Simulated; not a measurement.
Wavefunction ladder for C2H3NO (`NC=C=O`)

```xyz
7

N    -0.2329   -1.0500    0.4071
C     0.0643    0.3437    0.4652
C     0.2382    1.0564   -0.6281
O     0.3859    1.6585   -1.6075
H    -1.1117   -1.2552   -0.0461
H     0.5029   -1.6011   -0.0111
H     0.1534    0.8477    1.4206
```

Charge 0, multiplicity 1. The structure was optimised at the PBE0-D4/def2-TZVP level. It is one conformer, not always the lowest. Frozen core, restricted reference, the Gaussian-basis code of the program. CBS rows extrapolate triple and quadruple zeta; past MP2 they add the triple-zeta difference.

```
     basis     HF (Eh)  MP2 corr.
  def2-SVP  -206.58066   -0.60231
def2-TZVPP  -206.82847   -0.74479
def2-QZVPP  -206.83777   -0.79805
```

**Question.** Estimate the CCSD correlation energy and the (T) correction in each basis where they were run (hartree).

**Answer.** 
```json
{"basis": "def2-SVP", "CCSD corr.": "-0.62407", "(T)": "-0.02200"}
{"basis": "def2-TZVPP", "CCSD corr.": "-0.75726", "(T)": "-0.03488"}
{"basis": "CBS(def2)", "CCSD corr.": "-0.84996", "(T)": "as TZ"}
```

Wall times of runs on this molecule (7 atoms): PBE0-D4/def2-SVP single point, 0.6 s; PBE0-D4/def2-QZVPP single point, 3.6 s; MP2/def2-QZVPP single point, 8.5 s; PBE0-D4/def2-TZVP vibrational analysis, 47 s. They ran on 2 threads of Arm Neoverse V2. The hosts were shared with other jobs. The program was a development build.
